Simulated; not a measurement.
## Smallest direct gap on the k points sampled of rock-salt MgSe at several levels of theory

No measured value is used here.

```csv
level (code),value (eV),cell (Å³/atom)
LDA+SOC,___,20.35
PBE,2.57,20.35
r²SCAN-D4,3.52,20.24
r²SCAN+rVV10,3.48,20.28
PBE0+SOC,___,20.35
Hartree–Fock,10.13,20.35
G0W0@HSE06,4.37,20.35
```

Task: What belongs in the gaps?

Result: 
- LDA+SOC, value (eV): 2.20
- PBE0+SOC, value (eV): 4.07

At these levels the smallest gap is indirect and lower: LDA+SOC 1.51, PBE 1.82, r²SCAN-D4 2.50, r²SCAN+rVV10 2.47, PBE0+SOC 3.20, Hartree–Fock 8.64, G0W0@HSE06 3.60 eV. Computed values are for a static lattice. Spin–orbit coupling is included only where a level's name says +SOC; with heavier elements it mostly lowers gaps and can invert bands.  G0W0@HSE06: GW on a hybrid start was not checked against another program. Values are at the measured cell; r²SCAN-D4 at the level's own equilibrium cell; r²SCAN+rVV10 at the level's own equilibrium cell. Cutoffs and k meshes differ between the levels. The program's density-functional and Hartree–Fock values are scalar-relativistic unless marked +SOC, with PAW data made under PBE.
